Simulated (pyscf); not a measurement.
Optimised with ωB97X-D3(BJ)/def2-SVP in PySCF.

SMILES: CC(=O)O
```xyz
8

C     -0.6361    -1.9623    -0.7369
C      0.2090    -0.7173    -0.7993
O      1.2812    -0.6167    -1.3366
O     -0.3792     0.3175    -0.1649
H     -0.7999    -2.2445     0.3140
H     -1.6224    -1.7641    -1.1820
H     -0.1321    -2.7747    -1.2732
H      0.2273     1.0700    -0.2517
```

Problem. What is the homolytic dissociation enthalpy (298 K, ωB97M-D3(BJ)/def2-TZVP) of the H–O bond of H₃C–C(=O)–OH (SMILES CC(=O)O), to H₃C–C(O•)=O + H•?

Solution. H–O to H₃C–C(O•)=O + H•: 109.0 kcal/mol. The 7 functionals that were run give +96.2 (PBE) to +112.4 kcal/mol (M06-2X). The radicals are drawn with the spin at the cut bond; how far it spreads was not checked. H₃C–C(O•)=O lies 11.8 kcal/mol over its isomer •H₂C–C(=O)–OH, and others may lie lower still (electronic energy, ωB97M-D3(BJ)).
